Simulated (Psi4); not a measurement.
**HCl (hydrogen chloride): MP20/DZ (density fitting, Cartesian functions)**

What is the energy change on altering one bond length of HCl (hydrogen chloride) at MP20/DZ (density fitting, Cartesian functions)? 

Program for the calculation: Psi4 1.11.

2 further runs of the same task are left out: 1 that didn't finish, 1 set aside as unsound or not needed.

## Step 1: The molecule

HCl has 2 atoms, charge 0, and is taken as a singlet. SMILES: `Cl`. Geometry: relaxed at PBE0-D4/def2-TZVP.

Bond lengths: Cl1–H2 1.279 Å.

## Step 2: The energy at MP20/DZ (density fitting, Cartesian functions)

The input, clh.in:

```
memory 1.6 GB

molecule system {
  Cl     1.03179046    -0.33731611     0.53063510
  H     -1.03179046     0.33731611    -0.53063510
  units bohr
  symmetry c1
  no_reorient
  no_com
}

set {
  basis       DZ
  scf_type    df
  freeze_core true
}

energy_value, wavefunction = energy('mp20', return_wfn=True)
print_variables()
```

On the command line:

```sh
$ psi4 clh.in clh.out -n 1
```

clh.out:

```text
[...]
  Running in c1 symmetry.
[...]
  Nuclear repulsion =    7.034776967508856
[...]
  Multiplicity = 1
[...]
  Nalpha       = 9
  Nbeta        = 9
[...]
    Number of basis functions: 20
[...]
   @DF-RHF iter   1:  -460.00534481917117   -1.25503e-01   9.92324e-03 DIIS/ADIIS
[...]
   @DF-RHF iter   8:  -460.02918400303599   -4.37694e-12   6.16502e-09 DIIS
[...]
    Orbital Energies [Eh]
    ---------------------
    Doubly Occupied:
       1A   -104.852720     2A    -10.575518     3A     -8.042122
       4A     -8.037819     5A     -8.037819     6A     -1.125563
       7A     -0.611690     8A     -0.474718     9A     -0.474718
[...]
  @DF-RHF Final Energy:  -460.02918400303599
[...]
 Multipole Moments:
 ------------------------------------------------------------------------------------
     Multipole            Electronic (a.u.)      Nuclear  (a.u.)        Total (a.u.)
 ------------------------------------------------------------------------------------
 L = 1.  Multiply by 2.5417464519 to convert [e a0] to [Debye]
 Dipole X            :        -17.1325111           16.5086474           -0.6238637
 Dipole Y            :          5.6010132           -5.3970578            0.2039554
 Dipole Z            :         -8.8110058            8.4901616           -0.3208442
 Magnitude           :                                                    0.7305784
[...]
   ==> Energetics <==
    SCF energy =         -460.029184003035994
    Total MP energy =    -460.094279318077724
[...]
```

Wall time 17 s (1 thread of Intel Xeon at 2.60GHz (Ice Lake), shared host); peak memory 0.21 GiB.

## Step 3: The distorted shape

The input, input.inp:

```
memory 1600 mb

molecule {
  0 1
  Cl     0.655225    -0.214208     0.336973
  H     -0.546000     0.178500    -0.280800
  symmetry c1
  no_reorient
  no_com
}

set basis DZ
set reference rhf
set scf_type df
set freeze_core true

e, wfn = energy("mp20", return_wfn=True)
```

On the command line:

```sh
$ psi4 -n 1 input.inp input.out
```

input.out:

```text
[...]
  Running in c1 symmetry.
[...]
  Nuclear repulsion =    6.395118608425445
[...]
  Multiplicity = 1
[...]
  Nalpha       = 9
  Nbeta        = 9
[...]
    Number of basis functions: 20
[...]
   @DF-RHF iter   1:  -459.99615859234365   -2.19813e-01   1.00228e-02 ADIIS/DIIS
[...]
   @DF-RHF iter   8:  -460.02379870955747   -4.66116e-12   7.65271e-09 DIIS
[...]
    Orbital Energies [Eh]
    ---------------------
    Doubly Occupied:
       1A   -104.858926     2A    -10.578776     3A     -8.044972
       4A     -8.041286     5A     -8.041286     6A     -1.102836
       7A     -0.586592     8A     -0.472636     9A     -0.472636
[...]
  @DF-RHF Final Energy:  -460.02379870955747
[...]
 Multipole Moments:
 ------------------------------------------------------------------------------------
     Multipole            Electronic (a.u.)      Nuclear  (a.u.)        Total (a.u.)
 ------------------------------------------------------------------------------------
 L = 1.  Multiply by 2.5417464519 to convert [e a0] to [Debye]
 Dipole X            :        -20.6535662           20.0175381           -0.6360281
 Dipole Y            :          6.7521218           -6.5441896            0.2079322
 Dipole Z            :        -10.6218387           10.2947385           -0.3271002
 Magnitude           :                                                    0.7448235
[...]
   ==> Energetics <==
    SCF energy =         -460.023798709557468
    Total MP energy =    -460.092731245619973
[...]
```

Wall time 17 s (1 thread of Intel Xeon at 2.60GHz (Ice Lake), shared host); peak memory 0.21 GiB.

## Step 4: Summary of results

Level: MP20/DZ (density fitting, Cartesian functions), 5 core orbitals frozen.

| quantity | value |
| --- | --- |
| first shape: total energy | -460.09428 Eh |
| first shape: HOMO energy (Hartree–Fock orbitals) | -12.92 eV |
| first shape: LUMO energy (Hartree–Fock orbitals) | 4.68 eV |
| first shape: HOMO–LUMO gap (Hartree–Fock orbitals) | 17.60 eV |
| first shape: correlation energy (5 core orbitals frozen) | -65.1 mEh |
| distorted shape: total energy | -460.09273 Eh |
| distorted shape: HOMO energy (Hartree–Fock orbitals) | -12.86 eV |
| distorted shape: LUMO energy (Hartree–Fock orbitals) | 3.45 eV |
| distorted shape: HOMO–LUMO gap (Hartree–Fock orbitals) | 16.31 eV |
| distorted shape: correlation energy (5 core orbitals frozen) | -68.9 mEh |
| energy change with the Cl1–H2 bond stretched from 1.279 to 1.407 Å | 0.042 eV |

What this shows: With the Cl1–H2 bond stretched from 1.279 to 1.407 Å the energy rises by 0.04 eV (4.1 kJ/mol). The first shape isn't relaxed at this level, so the change isn't measured from a minimum.
